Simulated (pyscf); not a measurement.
`[AsH]=[AsH]` + `[H][H]` → `[AsH]=[AsH]` + `[H][H]` (four-centre exchange; singlet surface; As–H, H–H broken, As–H, H–H formed). PySCF, gas phase, ωB97X-D3(BJ)/def2-SVP geometries. Energies in kcal/mol from the separated reactants, with diarsene in its trans form. The path from this saddle leads from trans- to cis-diarsene; the reaction energy of zero is for products relaxed back to the trans form.

```json
[
 {"level": "ωB97X-D3(BJ)/def2-TZVP", "barrier": "…", "reaction energy": "0.0"},
 {"level": "PBE/def2-TZVP", "barrier": "49.3", "reaction energy": "0.0"},
 {"level": "B3LYP-D3(BJ)/def2-TZVP", "barrier": "…", "reaction energy": "0.0"},
 {"level": "M06-2X/def2-TZVP", "barrier": "58.8", "reaction energy": "0.0"},
 {"level": "ωB97M-D3(BJ)/def2-TZVP", "barrier": "58.4", "reaction energy": "0.0"},
 {"level": "HF/def2-TZVP", "barrier": "76.4", "reaction energy": "0.0"}
]
```

### Question
Some entries are withheld; supply them.

### Answer

- ωB97X-D3(BJ)/def2-TZVP, barrier: 59.5
- B3LYP-D3(BJ)/def2-TZVP, barrier: 57.1

The functionals in the table span 10.2 kcal/mol in this barrier, from PBE to ωB97X-D3(BJ)/def2-TZVP. This is the saddle that the search found; another between the same sides may lie lower. Elements up to Kr have no core potential and no relativistic terms here.
